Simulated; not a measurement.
C$_{2}$H$_{4}$F$_{2}$O (`COC(F)F`). Total charge 0; spin multiplicity 1.

Z-matrix (Å, degrees):
```
C
O 1 1.417
H 1 1.093 2 111.2
H 1 1.096 2 110.9 3 122.1
H 1 1.088 2 106.4 3 -119.3
C 2 1.350 1 113.9 3 -66.8
F 6 1.336 2 107.5 1 -172.4
F 6 1.360 2 111.2 1 70.3
H 6 1.099 2 113.6 1 -50.8
```

List the harmonic frequencies (cm⁻¹, unscaled) at PBE0-D4/def2-TZVP. (An estimate is asked.)

Computed: 108, 167, 293, 483, 550, 673, 1062, 1087, 1155, 1179, 1202, 1266, 1385, 1402, 1482, 1488, 1504, 3030, 3046, 3108, 3171.

Is this a minimum?

Yes, all 21 modes are real.

Give the ideal-gas thermochemistry at 298.15 K and 1 bar (rigid rotor, harmonic oscillator; point group C1, symmetry number 1).

Zero-point energy 172.5 kJ/mol; H(298) − E = 188.9 kJ/mol; entropy 308.5 J/(mol·K), of which translation 163.8, rotation 106.3, vibration 38.5; G(298) − E = 96.9 kJ/mol.

And at 400, 500, 600, 800 and 1000 K?


```json
{"T (K)": "400", "H − E (kJ/mol)": "197.7", "S (J/mol/K)": "333.9", "G − E (kJ/mol)": "64.2"}
{"T (K)": "500", "H − E (kJ/mol)": "208.0", "S (J/mol/K)": "356.8", "G − E (kJ/mol)": "29.6"}
{"T (K)": "600", "H − E (kJ/mol)": "219.8", "S (J/mol/K)": "378.2", "G − E (kJ/mol)": "-7.1"}
{"T (K)": "800", "H − E (kJ/mol)": "246.7", "S (J/mol/K)": "416.8", "G − E (kJ/mol)": "-86.7"}
{"T (K)": "1000", "H − E (kJ/mol)": "277.1", "S (J/mol/K)": "450.6", "G − E (kJ/mol)": "-173.5"}
```

Wall-clock times of runs on this molecule (9 atoms): PBE0-D4/def2-TZVP relaxation, 15 s; PBE0-D4/def2-TZVP vibrational analysis, 47 s. They ran on one NVIDIA H100 GPU, with 2 threads of AMD EPYC 7R13. The hosts and some GPUs were shared with other jobs. The program was a development build.
